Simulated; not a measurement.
input.yaml

```yaml
crystal:
  periodic: [false, false, false]
  atoms:
    - { symbol: "N", position_ang: [0.029674, -0.244262, -1.881797] }
    - { symbol: H, position_ang: [0.209908, -0.560031, -0.981777] }
    - { symbol: H, position_ang: [0.804348, -0.143984, -2.407134] }
    - { symbol: H, position_ang: [-0.544293, 0.570991, -1.925457] }
    - { symbol: "N", position_ang: [-0.081307, 0.167041, 1.891376] }
    - { symbol: H, position_ang: [-0.483261, -0.674388, 1.614286] }
    - { symbol: H, position_ang: [-0.495945, 1.052709, 1.708172] }
    - { symbol: H, position_ang: [0.891458, 0.292534, 1.881671] }
magnetization:
  spin_polarized: true
basis:
  gaussian: { orbitals: "6-31G" }
hamiltonian:
  xc: { name: BHLYP }
  dispersion: d4
md:
  timestep: 0.25
  n_steps: 150
  ensemble: nve
  temperature: 500.0
  initial_velocities: maxwell_boltzmann
  seed: 946954
  masses: [{ species: H, mass: 3.016 }]
```

Run as:

```bash
$ dft run input.yaml --threads 1 --pin off --max-ram 2048MiB --backend cpu --events-out ev --progress --plain --runs-dir out
```

Hardware: 1 thread of Arm Neoverse V1, with other jobs on the host.

Q: Roughly how long does this run take, and how much memory?

A: 2.6 min, with a peak of 0.096 GiB, for 151 ionic steps.
